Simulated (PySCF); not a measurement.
From one molecule to another.

First species: C₆H₄ClF.
Z-matrix (Å and degrees, PBE0-D3(BJ)/def2-SVP geometry), rows numbered from 1:
```
F 
C   1  1.3250
C   2  1.3887  1  119.71
C   3  1.3931  2  119.64  1   179.83
C   4  1.3941  3  120.09  2     0.01
C   5  1.3930  4  120.13  3     0.10
C   6  1.3938  5  119.99  4    -0.05
Cl  7  1.7235  2  119.41  1     0.20
H   3  1.0917  2  118.43  1    -0.15
H   4  1.0919  3  119.60  2  -179.97
H   5  1.0918  4  120.33  3  -179.95
H   6  1.0913  5  121.27  4   179.92
```

Second species: maleonitrile, C₄H₂N₂.
SMILES: `N#C/C=C\C#N`

Levels: PBE0/pcSseg-1 for dipole moment, HOMO energy, LUMO energy and HOMO–LUMO gap; PBE0-D3(BJ)/def2-SVP for rotational constant A and rotational constant C. Geometries: PBE0-D3(BJ)/def2-SVP. All species are isolated and taken at one optimised geometry, non-relativistic unless stated. Electronic properties by PySCF.

| property | column X | column Y |
| --- | --- | --- |
| dipole moment | 5.31 D | 2.50 D |
| HOMO energy | -8.91 eV | -7.30 eV |
| LUMO energy | -3.17 eV | -0.85 eV |
| HOMO–LUMO gap | 5.74 eV | 6.45 eV |
| rotational constant A | 7.572 GHz | 2.927 GHz |
| rotational constant C | 1.927 GHz | 1.014 GHz |

**Question.** Which column belongs to which species?

**Answer.** Column X is the second species and column Y the first. The first has 12 atoms and 66 electrons, the second 8 and 40.

**Question.** How does each property change from the first species to the second?

**Answer.** dipole moment +2.81 D; HOMO energy -1.61 eV; LUMO energy -2.32 eV; HOMO–LUMO gap -0.71 eV; rotational constant A +4.645 GHz; rotational constant C +0.913 GHz.

On the first: The dipole equals about 8.4 × 10⁻³⁰ C·m (1 D = 3.33564 × 10⁻³⁰ C·m).

On the second: Point group C2v permits a dipole; with 5.31 D the species has a pure rotational spectrum. The dipole matches unit charges of opposite sign 1.11 Å apart (1 e·Å = 4.8032 D).

Wall times with 8 to 12 atoms in the input: PBE0/pcSseg-1 NMR shielding (2 runs), 7.2 to 20 s each; PBE0-D3(BJ)/def2-SVP geometry optimisation (2 runs), 6.5 to 66 s each. They ran on one thread of Intel Xeon at 2.3 GHz. Each time covers all that its run computed. The hosts were shared, so the times are rough.
